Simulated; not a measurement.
Input (CAM-B3LYP/def2-TZVPD):

Input:
```yaml
crystal:
  periodic: [false, false, false]
  atoms:
    - {symbol: S, position_ang: [-0.00745418, 0.00930076, 1.18886061]}
    - {symbol: C, position_ang: [-0.00314603, 1.23475990, -0.01554078]}
    - {symbol: C, position_ang: [0.00321953, -1.23485160, 0.00381953]}
    - {symbol: C, position_ang: [0.00610781, 0.70120956, -1.27203811]}
    - {symbol: C, position_ang: [0.00977370, -0.72102529, -1.26088861]}
    - {symbol: H, position_ang: [-0.00764255, 2.27441778, 0.26701165]}
    - {symbol: H, position_ang: [0.00407084, -2.26996127, 0.30263693]}
    - {symbol: H, position_ang: [0.01016329, 1.29868792, -2.17207880]}
    - {symbol: H, position_ang: [0.01694535, -1.33251200, -2.15145173]}
basis:
  gaussian:
    orbitals: def2-TZVPD
hamiltonian:
  xc: {name: CAM-B3LYP}
magnetization: {spin_polarized: true, initial_magnetization: 2}
```

Output:

```
Functional definition: CAM-B3LYP
integrals: 0.19 GiB planned
1196 factors; their error is unknown
integrals: 0.23 GiB planned
467 factors; integrals over basis functions are off by at most 3.2e-5 eV
mean field: 2.39 GiB planned
mean field evaluation 1: about -15034.4265 eV, gradient 4.3e1 eV
mean field evaluation 2: about -15028.7366 eV, gradient 5.4e1 eV
mean field evaluation 4: about -15043.1850 eV, gradient 2.8e0 eV
mean field evaluation 8: about -15043.2216 eV, gradient 6.8e-2 eV
mean field evaluation 16: about -15043.2243 eV, gradient 7.2e-4 eV
mean field evaluation 32: about -15044.0006 eV, gradient 7.2e-3 eV
mean field -15044.00060933 eV, -552.8568252030 hartree, gradient 4.9e-6 eV, S^2 2.008567; 2 other end points of the search recorded, 0 dependent functions left out
reference -15044.00074609 eV, -552.8568302290 hartree; 23, 21 occupied and 207, 209 virtual orbitals, 1196 factors
Total energy: -15044.00074609 eV, -552.8568302290 hartree
```

This state (charge 0, triplet) is run at the relaxed geometry of the species with charge 0 and multiplicity 1, and is a spin state other than that species' own.
